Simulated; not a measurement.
Compare A (`Cn1cccc1`) with its isomer B (`CC1=CN=CC1`).

Isolated molecules relaxed with PBE0-D4/def2-TZVP; ΔE leaves out vibrations. CCSD(T)/CBS is the MP2 limit (def2-TZVPP, def2-QZVPP) plus CCSD(T) − MP2 in def2-TZVPP, frozen cores. Functionals use def2-TZVPP. B3LYP here is the variant with VWN-RPA as its local correlation; programs differ in this.

**Question.** Which is lower in electronic energy at CCSD(T)/CBS, and by how much? (An estimate is asked.)

**Answer.** Computed: A, by 9.4 kcal/mol.

**Question.** Give E(B) − E(A) in kcal/mol with CCSD(T)/def2-TZVPP, PBE-D4, B3LYP-D4, B2PLYP, B3LYP, MP2/def2-TZVPP, HF/def2-TZVPP. (Estimate.)

**Answer.** Computed: CCSD(T)/def2-TZVPP 8.6, PBE-D4 11.6, B3LYP-D4 11.6, B2PLYP 11.4, B3LYP 11.3, MP2/def2-TZVPP 13.4, HF/def2-TZVPP 7.3. None reverses the order clearly.

Largest T1 diagnostic: 0.012.

In def2-TZVPP, CCSD(T) changes the Hartree–Fock value by +1.4 kcal/mol (the triples alone add +0.4 kcal/mol) and MP2 changes it by +6.2 kcal/mol.

Wall-clock times of runs on species here (13 atoms): PBE-D4/def2-TZVPP single point (2 runs), 3 to 3.2 s each; CCSD(T)/def2-TZVPP single point (2 runs), 4.8 to 5.3 min each. They ran on 4 threads of Arm Neoverse V1 or Arm Neoverse V2. The hosts were shared with other jobs. The program was a development build.
